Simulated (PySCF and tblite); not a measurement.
Results of a calculation; reference values are marked as such.
C3H8O2, numbered as in [CH3:1][O:2][CH2:3][CH2:4][OH:5].

The ensemble was built from 90 distance-geometry starts (ETKDG and KDG, MMFF94s, GFN2-xTB) and rests on PBE0-D3(BJ)/def2-SVP geometries. Energies: PBE0-D3(BJ)/def2-TZVP, with GFN2-xTB thermal terms (modes under about 100 cm⁻¹ blended into free rotors). Symmetry numbers and mirror images are counted. Conformers within 4 kcal/mol (GFN2-xTB free energy) were kept, 5 at most. Run with PySCF (density fitting) and tblite.

Torsions listed: C1–O2–C3–C4, O2–C3–C4–O5, C3–C4–O5–H5. Of a mirror pair one member is shown.

| conformer | shape | symmetry |
| --- | --- | --- |
| 1 | -80°, -175°, -67° | C1 (pair) |
| 2 | 79°, 178°, -66° | C1 (pair) |
| 3 | 82°, 52°, -39° | C1 (pair) |
| 4 | -179°, -179°, -68° | C1 (pair) |
| 5 | 172°, -58°, 48° | C1 (pair) |

(1) Which of these conformers is the most populated at 298.15 K, and with what share?

(2) Give the DFT energies and free energies relative to the lowest, and all weights.

(3) How does its share change from 220 K to 380 K?

The cap on conformers cut off some of the population, so the set may be incomplete.

## Answers

(1) Conformer 5, about 90 %.

(2) 
```json
{"conformer": "1", "shape": "-80°, -175°, -67°", "E(DFT) kcal/mol": "4.27", "G(298.15 K) kcal/mol": "4.13", "weight %": "0.1"}
{"conformer": "2", "shape": "79°, 178°, -66°", "E(DFT) kcal/mol": "4.04", "G(298.15 K) kcal/mol": "3.96", "weight %": "0.1"}
{"conformer": "3", "shape": "82°, 52°, -39°", "E(DFT) kcal/mol": "1.34", "G(298.15 K) kcal/mol": "1.38", "weight %": "8.7"}
{"conformer": "4", "shape": "-179°, -179°, -68°", "E(DFT) kcal/mol": "2.79", "G(298.15 K) kcal/mol": "2.49", "weight %": "1.3"}
{"conformer": "5", "shape": "172°, -58°, 48°", "E(DFT) kcal/mol": "0.00", "G(298.15 K) kcal/mol": "0.00", "weight %": "89.8"}
```

(3) From 95 % to 83 %; the mixing entropy goes from 1.77 to 2.52 cal/(mol K).

Time and hardware: the calculation behind this (13 atoms in its input) took 95 s on one thread of Arm Neoverse V1. The host was shared, so the time is rough.
